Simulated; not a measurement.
Results of r²SCAN (PAW) for cubic perovskite KNbO₃ (cubic high-temperature phase).

Run with plane-wave cutoff 600 eV, 6×6×6 k mesh, finite displacements, no spin polarisation, scalar-relativistic PAW data made under PBE.

The cell has the measured lattice parameters. Conventional cell: a = 4.0200 Å, b = 4.0200 Å, c = 4.0200 Å, α = 90.00°, β = 90.00°, γ = 90.00°.

```
CELL_PARAMETERS angstrom
      4.02000     0.00000     0.00000
      0.00000     4.02000     0.00000
      0.00000     0.00000     4.02000
ATOMIC_POSITIONS crystal
  K  0.00000 0.00000 0.00000
  Nb 0.50000 0.50000 0.50000
  O  0.50000 0.00000 0.50000
  O  0.00000 0.50000 0.50000
  O  0.50000 0.50000 0.00000
```

Harmonic phonon frequencies (cm⁻¹; i marks an imaginary mode; at Γ without the LO shift):

| q point | frequencies |
|---|---|
| Γ | 251i 251i 251i 0 0 0 186 186 186 262 262 262 472 472 472 |

Imaginary modes appear, so the structure is dynamically unstable at this level.

Note: the run finds an imaginary mode (251i cm⁻¹), so the cell is a saddle point at this level; the cell isn't this level's own, so it is under some stress, which shifts stiffness and frequencies.
